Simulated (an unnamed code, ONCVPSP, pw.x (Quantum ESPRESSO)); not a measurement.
## pw.x on sc At: one setting changed

Potential: optimised norm-conserving Vanderbilt (ONCV), ONCVPSP 4.0.1.1 (patched build), PBE; core [Kr] 4d10 4f14, reference 5s2 5p6 5d10 6s2 6p5; waves: 5s+6s: rc 1.35 bohr, ncon 3, nbas 7, qcut 9.4 1/bohr, 2 projectors; 5p+6p: rc 1.40 bohr, ncon 4, nbas 7, qcut 10 1/bohr, 2 projectors; 5d: rc 1.65 bohr, ncon 4, nbas 8, qcut 8 1/bohr, 3 projectors, debl 1.9 Ha; f scattering state at 0.12 Ha: rc 1.30 bohr, ncon 5, nbas 8, qcut 8.1 1/bohr, 1 projector; local part: polynomial inside 0.85 bohr (lpopt 4, dvloc0 6 Ha); core correction: Teter function, fcfact 3.5, rcfact 1.1.

The reference run (k-mesh 9³, cutoffs 95/380 Ry, Fermi–Dirac 0.01 Ry, mixing_beta 0.4, conv_thr 1e-9, no spin) gives 0.10 GPa at 46.337 Å³/atom, where all-electron LAPW gives 0.12 GPa. This run, with its own iteration cap, changes k-mesh shift to 1.

```
&control
  calculation='scf', prefix='x', pseudo_dir='./', outdir='./tmp', tstress=.true., disk_io='none'
/
&system
  ibrav=0, nat=1, ntyp=1, ecutwfc=95, ecutrho=380, nbnd=21,
  occupations='smearing', smearing='fd', degauss=0.01
/
&electrons
  conv_thr=1e-09, mixing_beta=0.4, electron_maxstep=50
/
ATOMIC_SPECIES
At 1.0 At.UPF
CELL_PARAMETERS angstrom
  3.59177650 0.00000000 0.00000000
  0.00000000 3.59177650 0.00000000
  0.00000000 0.00000000 3.59177650
ATOMIC_POSITIONS crystal
At 0.0000 0.0000 0.0000
K_POINTS automatic
9 9 9 1 1 1
```

```bash
pw.x < At.scf.in > At.scf.out
```

Question: How does the run end?

Answer: It converges in 7 iterations; the free energy moves by -18.8 meV/atom and the pressure by -0.11 GPa.

```
Message from routine setup:
     using ibrav=0 with symmetry is DISCOURAGED, use correct ibrav instead
     lattice parameter (alat)  =       6.7875  a.u.
     unit-cell volume          =     312.6976 (a.u.)^3
     number of electrons       =        25.00
     number of Kohn-Sham states=           21
     kinetic-energy cutoff     =      95.0000  Ry
     charge density cutoff     =     380.0000  Ry
     scf convergence threshold =      1.0E-09
     Exchange-correlation= PBE
     number of k points=    35  Fermi-Dirac smearing, width (Ry)=  0.0100
     iteration #  1     ecut=    95.00 Ry     beta= 0.40
     c_bands:  1 eigenvalues not converged
     c_bands:  1 eigenvalues not converged
     c_bands:  1 eigenvalues not converged
     total energy              =    -537.37441415 Ry
     estimated scf accuracy    <       0.00071057 Ry
     iteration #  2     ecut=    95.00 Ry     beta= 0.40
     total energy              =    -537.37452386 Ry
     estimated scf accuracy    <       0.00020163 Ry
     iteration #  3     ecut=    95.00 Ry     beta= 0.40
     total energy              =    -537.37454712 Ry
     estimated scf accuracy    <       0.00001338 Ry
     iteration #  4     ecut=    95.00 Ry     beta= 0.40
     total energy              =    -537.37454906 Ry
     estimated scf accuracy    <       0.00000030 Ry
     iteration #  5     ecut=    95.00 Ry     beta= 0.40
     total energy              =    -537.37454913 Ry
     estimated scf accuracy    <       0.00000021 Ry
     iteration #  6     ecut=    95.00 Ry     beta= 0.40
     total energy              =    -537.37454916 Ry
     estimated scf accuracy    <          3.7E-09 Ry
     iteration #  7     ecut=    95.00 Ry     beta= 0.40
     the Fermi energy is     7.7417 ev
!    total energy              =    -537.37454916 Ry
     estimated scf accuracy    <          4.3E-10 Ry
     smearing contrib. (-TS)   =      -0.00487523 Ry
     The total energy is F=E-TS. E is the sum of the following terms:
     one-electron contribution =    -412.89118784 Ry
     hartree contribution      =     187.30243269 Ry
     xc contribution           =     -50.51863556 Ry
     ewald contribution        =    -261.26228321 Ry
     convergence has been achieved in   7 iterations
          total   stress  (Ry/bohr**3)                   (kbar)     P=       -0.10
     Message from routine punch:
     Nothing written, as per user request (disk_io='none')
```

The run took about 95 s on one core of a shared host (Neoverse-N1, 64 threads, 124 GiB, load 54).

Quantum ESPRESSO was version 7.5.
